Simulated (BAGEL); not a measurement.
# C6H8 (SMILES C1=CCCC=C1): HF/3-21G (density fitting with cc-pvqz-jkfit)

What is the energy change on altering one bond length of C6H8 at HF/3-21G (density fitting with cc-pvqz-jkfit)? 

The calculation is run with BAGEL 1.2.2.

3 further runs of the same task are left out: 3 set aside as unsound or not needed. Runs told in other sessions of the task aren't counted.

## (1) The system as given

The species is C6H8 (14 atoms), meant as a singlet with charge 0. As SMILES, `C1=CCCC=C1`. The shape is that of a PBE0-D4/def2-TZVP optimisation.

Bond lengths: C1–C2 1.335 Å, C2–C3 1.499 Å, C3–C4 1.524 Å, C4–C5 1.499 Å, C1–C6 1.457 Å, C5–C6 1.335 Å, C1–H7 1.085 Å, C2–H8 1.085 Å, C3–H9 1.093 Å, C3–H10 1.101 Å, C4–H11 1.093 Å, C4–H12 1.101 Å, C5–H13 1.085 Å, C6–H14 1.085 Å. Some angles: C1–C2–C3 120.2°, C2–C1–C6 120.5°, C2–C3–C4 111.5°, C3–C4–C5 111.5°, C4–C5–C6 120.2°, C1–C6–C5 120.5°, C1–C2–H8 120.7°, C3–C2–H8 119.1°, C2–C1–H7 120.6°, C6–C1–H7 118.9°.

## (2) A single-point energy at HF/3-21G (density fitting with cc-pvqz-jkfit)

The input, job.json:

```json
{ "bagel": [

{
  "title": "molecule",
  "basis": "3-21g",
  "df_basis": "cc-pvqz-jkfit",
  "angstrom": true,
  "geometry": [
    { "atom": "C", "xyz": [   -0.368800,   -1.509750,    0.053650 ] },
    { "atom": "C", "xyz": [    0.417410,   -0.957880,    0.981200 ] },
    { "atom": "C", "xyz": [    0.929420,    0.439410,    0.800870 ] },
    { "atom": "C", "xyz": [   -0.059100,    1.301560,    0.025840 ] },
    { "atom": "C", "xyz": [   -0.609540,    0.573900,   -1.163530 ] },
    { "atom": "C", "xyz": [   -0.762120,   -0.752170,   -1.127710 ] },
    { "atom": "H", "xyz": [   -0.705760,   -2.535870,    0.154260 ] },
    { "atom": "H", "xyz": [    0.744910,   -1.532050,    1.841590 ] },
    { "atom": "H", "xyz": [    1.155780,    0.899310,    1.765970 ] },
    { "atom": "H", "xyz": [    1.883990,    0.389860,    0.254650 ] },
    { "atom": "H", "xyz": [    0.413370,    2.239770,   -0.275330 ] },
    { "atom": "H", "xyz": [   -0.899610,    1.579070,    0.680470 ] },
    { "atom": "H", "xyz": [   -0.938120,    1.145490,   -2.025230 ] },
    { "atom": "H", "xyz": [   -1.201810,   -1.280690,   -1.966710 ] }
  ]
},
{
  "title": "hf"
},
{
  "title": "print",
  "file": "orbitals.molden",
  "orbitals": true
}

]}
```

Run with:

```
$ BAGEL_NUM_THREADS=1 BAGEL job.json > job.out
```

What it wrote:

```text
* using 1 threads per process

  ===============================================================
  ===============================================================

  *** Geometry ***

  { "atom" : "C", "xyz" : [     -0.696931,     -2.853014,      0.101384 ] },
  { "atom" : "C", "xyz" : [      0.788791,     -1.810131,      1.854199 ] },
  { "atom" : "C", "xyz" : [      1.756349,      0.830365,      1.513425 ] },
  { "atom" : "C", "xyz" : [     -0.111683,      2.459592,      0.048831 ] },
  { "atom" : "C", "xyz" : [     -1.151864,      1.084514,     -2.198753 ] },
  { "atom" : "C", "xyz" : [     -1.440198,     -1.421395,     -2.131063 ] },
  { "atom" : "H", "xyz" : [     -1.333693,     -4.792100,      0.291509 ] },
  { "atom" : "H", "xyz" : [      1.407676,     -2.895155,      3.480101 ] },
  { "atom" : "H", "xyz" : [      2.184108,      1.699450,      3.337200 ] },
  { "atom" : "H", "xyz" : [      3.560225,      0.736729,      0.481219 ] },
  { "atom" : "H", "xyz" : [      0.781156,      4.232552,     -0.520298 ] },
  { "atom" : "H", "xyz" : [     -1.700017,      2.984010,      1.285902 ] },
  { "atom" : "H", "xyz" : [     -1.772790,      2.164662,     -3.827130 ] },
  { "atom" : "H", "xyz" : [     -2.271092,     -2.420153,     -3.716543 ] },

  Number of auxiliary basis functions:     1044

  Since a DF basis is specified, we compute 2- and 3-index integrals:
    o Being stored without compression. Storage requirement is 0.041 GB

  Number of basis functions:       70
  Number of electrons      :       44

    * METHOD: MOLECULE                             1.43

  *** RHF ***

  === Nuclear Repulsion ===
   220.2384355507

      * DIIS with orbital gradients will be used.

  === RHF iteration (3-21g) ===
      0       -230.44024100          0.01480343           0.18
      1       -230.53240869          0.00368092           0.18
      2       -230.54024286          0.00144615           0.18
      3       -230.54122428          0.00016391           0.18
      4       -230.54124099          0.00007239           0.18
      5       -230.54124453          0.00001558           0.17
      6       -230.54124478          0.00000638           0.18
      7       -230.54124482          0.00000213           0.18
      8       -230.54124482          0.00000043           0.18
      9       -230.54124482          0.00000015           0.19
     10       -230.54124482          0.00000005           0.18
     11       -230.54124482          0.00000002           0.18
     12       -230.54124482          0.00000001           0.18
    * SCF iteration converged.

    * Permanent dipole moment:
           (   -0.066113,    -0.131727,    -0.062487) a.u.

    * METHOD: HF                                   2.70

    * METHOD: PRINT                                0.01

  ===============================================================
```

Wall time 4.5 s (1 thread of Arm Neoverse V1, shared host); peak memory 0.19 GiB.

## (3) The distorted shape, same level

The input, input.json:

```json
{ "bagel" : [

{
  "title" : "molecule",
  "basis" : "3-21g",
  "df_basis" : "cc-pvqz-jkfit",
  "angstrom" : true,
  "geometry" : [
    { "atom" : "C", "xyz" : [   -0.549888,   -1.877669,   -0.718429 ] },
    { "atom" : "C", "xyz" : [    0.236322,   -1.325799,    0.209121 ] },
    { "atom" : "C", "xyz" : [    0.748332,    0.071491,    0.028791 ] },
    { "atom" : "C", "xyz" : [   -0.240188,    0.933641,   -0.746239 ] },
    { "atom" : "C", "xyz" : [   -0.790628,    0.205981,   -1.935609 ] },
    { "atom" : "C", "xyz" : [   -0.943208,   -1.120089,   -1.899789 ] },
    { "atom" : "H", "xyz" : [   -0.886848,   -2.903789,   -0.617819 ] },
    { "atom" : "H", "xyz" : [    0.563822,   -1.899969,    1.069511 ] },
    { "atom" : "H", "xyz" : [    1.155780,    0.899310,    1.765970 ] },
    { "atom" : "H", "xyz" : [    1.702902,    0.021941,   -0.517429 ] },
    { "atom" : "H", "xyz" : [    0.232282,    1.871851,   -1.047409 ] },
    { "atom" : "H", "xyz" : [   -1.080698,    1.211151,   -0.091609 ] },
    { "atom" : "H", "xyz" : [   -1.119208,    0.777571,   -2.797309 ] },
    { "atom" : "H", "xyz" : [   -1.382898,   -1.648609,   -2.738789 ] }
  ]
},
{ "title" : "hf" },
{ "title" : "print", "file" : "orbitals.molden", "orbitals" : true }

]}
```

Run with:

```
$ BAGEL_NUM_THREADS=1 BAGEL input.json > input.out
```

What it wrote:

```text
* using 1 threads per process

  ===============================================================
  ===============================================================

  *** Geometry ***

  { "atom" : "C", "xyz" : [     -1.039138,     -3.548280,     -1.357634 ] },
  { "atom" : "C", "xyz" : [      0.446584,     -2.505397,      0.395181 ] },
  { "atom" : "C", "xyz" : [      1.414143,      0.135098,      0.054407 ] },
  { "atom" : "C", "xyz" : [     -0.453890,      1.764326,     -1.410187 ] },
  { "atom" : "C", "xyz" : [     -1.494070,      0.389248,     -3.657771 ] },
  { "atom" : "C", "xyz" : [     -1.782405,     -2.116661,     -3.590081 ] },
  { "atom" : "H", "xyz" : [     -1.675900,     -5.487366,     -1.167509 ] },
  { "atom" : "H", "xyz" : [      1.065469,     -3.590421,      2.021083 ] },
  { "atom" : "H", "xyz" : [      2.184108,      1.699450,      3.337200 ] },
  { "atom" : "H", "xyz" : [      3.218018,      0.041462,     -0.977799 ] },
  { "atom" : "H", "xyz" : [      0.438949,      3.537286,     -1.979316 ] },
  { "atom" : "H", "xyz" : [     -2.042223,      2.288744,     -0.173116 ] },
  { "atom" : "H", "xyz" : [     -2.114997,      1.469396,     -5.286148 ] },
  { "atom" : "H", "xyz" : [     -2.613298,     -3.115419,     -5.175561 ] },

  Number of auxiliary basis functions:     1044

  Since a DF basis is specified, we compute 2- and 3-index integrals:
    o Being stored without compression. Storage requirement is 0.041 GB

  Number of basis functions:       70
  Number of electrons      :       44

    * METHOD: MOLECULE                             1.38

  *** RHF ***

  === Nuclear Repulsion ===
   217.4553143202

      * DIIS with orbital gradients will be used.

  === RHF iteration (3-21g) ===
      0       -230.29155535          0.01464483           0.17
      1       -230.38701949          0.00430454           0.17
      2       -230.39714849          0.00186736           0.16
      3       -230.39891002          0.00030906           0.16
      4       -230.39896763          0.00010112           0.16
      5       -230.39897817          0.00002859           0.17
      6       -230.39897876          0.00001411           0.17
      7       -230.39897889          0.00000343           0.17
      8       -230.39897890          0.00000105           0.17
      9       -230.39897890          0.00000047           0.17
     10       -230.39897890          0.00000016           0.17
     11       -230.39897890          0.00000007           0.17
     12       -230.39897890          0.00000002           0.17
     13       -230.39897890          0.00000001           0.17
     14       -230.39897890          0.00000001           0.17
    * SCF iteration converged.

    * Permanent dipole moment:
           (    0.161341,     0.143321,     0.479784) a.u.

    * METHOD: HF                                   2.86

    * METHOD: PRINT                                0.01

  ===============================================================
```

Run time: 4.5 s. Hardware: 1 thread of Arm Neoverse V1, shared host; peak memory 0.19 GiB.

## (4) What came out

At HF/3-21G (density fitting with cc-pvqz-jkfit):

| quantity | value |
| --- | --- |
| first shape: total energy | -230.54124 Eh |
| first shape: dipole moment | 0.41 D |
| first shape: HOMO energy | -8.09 eV |
| first shape: LUMO energy | 3.58 eV |
| first shape: HOMO–LUMO gap | 11.67 eV |
| distorted shape: total energy | -230.39898 Eh |
| distorted shape: dipole moment | 1.34 D |
| distorted shape: HOMO energy | -8.32 eV |
| distorted shape: LUMO energy | 2.31 eV |
| distorted shape: HOMO–LUMO gap | 10.63 eV |
| energy change with the C3–H9 bond stretched from 1.093 to 1.967 Å | 3.871 eV |

With the C3–H9 bond stretched from 1.093 to 1.967 Å the energy rises by 3.87 eV (89 kcal/mol). The first shape isn't relaxed at this level, so the change isn't measured from a minimum. A restricted reference can't describe the breaking bond well at this length.
